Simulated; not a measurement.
# H2OF (doublet): inputs that go wrong at distance O1–H3 along a hydrogen transfer = 1.031 Å

1 input is run for H2OF (doublet) as typed; the log has to tell whether the result can be used and what must change.

The runs use an electronic-structure code, Gaussian basis; the settings change from run to run.

10 further runs of the same task are left out: 10 that didn't finish.

**1. The geometry**

The geometry derives from fragments relaxed apart (PBE0/def2-TZVP) and kept rigid, so it is no stationary point. A hydrogen atom is moved between rigid fragments.

4 atoms, charge 0, spin multiplicity 2.

Atoms are counted from 1 here; the program's logs count them from 0.

Bond lengths: O1–H2 0.960 Å, O1–H3 1.031 Å. Angles: H2–O1–H3 105.1°.

**2. Try 1**

Contents of in.yaml:

```yaml
crystal:
  periodic: [false, false, false]
  atoms:
    - {symbol: O, position_ang: [-1.232115, -0.025232, 0.000000]}
    - {symbol: H, position_ang: [-1.481425, 0.901344, 0.000000]}
    - {symbol: H, position_ang: [-0.201115, -0.025232, 0.000000]}
    - {symbol: F, position_ang: [1.126885, -0.025232, 0.000000]}
basis:
  gaussian: {orbitals: def2-SVP}
magnetization: {spin_polarized: false, initial_magnetization: 1}
correlation: {active_space: {window: {electrons: 3, orbitals: 3}, states: [{multiplicity: 2, weights: [1, 1]}], root: 5}}
```

Launch:

```console
dft run in.yaml --threads 1 --pin off --events-out ev --progress --plain --max-ram 2393MiB
```

Standard output:

```text
Error: the active space averages no state 5, counted from zero
```

Run time: 0.03 s. Hardware: 1 thread of Arm Neoverse V1, shared host.

What is wrong: The run was refused. The root asked for lies beyond the states averaged. Fix: average more states or name a lower root.

**3. How the runs ended**

```csv
try,level,ended,cause,time
1,"CASSCF(3,3)/def2-SVP",refused,the root asked for lies beyond the states averaged,0.03 s
```

1 refused.
